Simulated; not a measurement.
Input:
A basis named .json is the Basis Set Exchange file of that set.

Input:
```yaml
crystal:
  periodic: [false, false, false]
  atoms:
    - {symbol: C, position_ang: [-0.00000000, -0.00000000, -0.48944061]}
    - {symbol: C, position_ang: [0.00000000, 0.00000000, 0.74906153]}
    - {symbol: H, position_ang: [-0.00000000, -0.00000000, -1.55772552]}
basis:
  gaussian:
    orbitals: def2-TZVPPD.json
    fitting: {mean_field: def2-universal-jkfit, correlation: def2-TZVPPD-RIFIT.json}
total_charge: -1
magnetization: {spin_polarized: false}
correlation: {method: mp2, electrons: outside_noble_gas}
```

### Question
Predict the final energy.

### Answer
-76.54773 Eh (RI-MP2/def2-TZVPPD). The basis has 91 functions.
